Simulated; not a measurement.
Debugging a ladder of methods at one geometry of C2H4FN, SMILES C=C(N)F (the Python package of the program (0.2.0)).

Input file `c2h4fn.xyz`:
```text
8

C    -0.06990    1.04890   -0.40760
C    -0.38960   -0.16420   -0.06100
N     0.33950   -0.92120    0.76740
F    -1.41000   -0.73080   -0.59200
H    -0.77950    1.60710   -1.11840
H     0.74290    1.64180   -0.03780
H     0.27230   -1.91070    0.59500
H     1.38640   -0.62800    0.79880
```

Notebook, run cell by cell (the value of a cell's last expression is shown):

In [1]:
```python
import dft as az

BASIS = "cc-pVDZ"

system = az.Crystal.molecule_from_extxyz("c2h4fn.xyz")
```

In [2]:
```python
calc = system.calculation().basis(gaussian=BASIS).stress()

methods = ["mp2", "ccsd", "ccsd_t"]
reports = [calc.correlation(m).run().report for m in methods]
print(f"Hartree-Fock reference {reports[0]['reference_energy_ev'] / 27.211386246:.6f} Ha")
best = reports[-1]["free_energy_ev"] - reports[-1]["reference_energy_ev"]
for method, each in zip(methods, reports):
    gained = each["free_energy_ev"] - each["reference_energy_ev"]
    print(f"{method:8s} total {each['free_energy_ev'] / 27.211386246:.6f} Ha  correlation {gained:9.4f} eV  ({100 * gained / best:.1f} % of the last)")
```
```text
Traceback (most recent call last):
  File "<cell 2>", line 4, in <module>
    reports = [calc.correlation(m).run().report for m in methods]
               ~~~~~~~~~~~~~~~~~~~~~~~^^
  ...
dft.RefusalError: invalid value for `basis.gaussian`: such a run doesn't read output.stress; remove what it names
```

What is wrong, and how is it mended?

The fault: a molecule has no stress. Mended:

```diff
--- before
+++ after
@@
 # %%
-calc = system.calculation().basis(gaussian=BASIS).stress()
+calc = system.calculation().basis(gaussian=BASIS)
```

Run as a notebook:

(earlier cells as before)

**Cell 2**
```python
calc = system.calculation().basis(gaussian=BASIS)

methods = ["mp2", "ccsd", "ccsd_t"]
reports = [calc.correlation(m).run().report for m in methods]
print(f"Hartree-Fock reference {reports[0]['reference_energy_ev'] / 27.211386246:.6f} Ha")
best = reports[-1]["free_energy_ev"] - reports[-1]["reference_energy_ev"]
for method, each in zip(methods, reports):
    gained = each["free_energy_ev"] - each["reference_energy_ev"]
    print(f"{method:8s} total {each['free_energy_ev'] / 27.211386246:.6f} Ha  correlation {gained:9.4f} eV  ({100 * gained / best:.1f} % of the last)")
```
Output:
```text
Hartree-Fock reference -231.924500 Ha
mp2      total -232.541804 Ha  correlation  -16.7977 eV  (92.7 % of the last)
ccsd     total -232.572536 Ha  correlation  -17.6340 eV  (97.3 % of the last)
ccsd_t   total -232.590307 Ha  correlation  -18.1175 eV  (100.0 % of the last)
```

Notes:
- Total energies depend on the basis set; only differences at equal settings carry meaning.
- The geometry is a force-field or estimated start, not a minimum of this method, and the basis set is short of its limit. A lower total doesn't mark the better method: functionals have no common bound, and MP2 and coupled cluster aren't variational.
- Inner cores stay frozen, so this is valence correlation.
- Finished in 6.3 s on 1 thread of Arm Neoverse V2, on a shared host, peak memory 0.28 GiB.
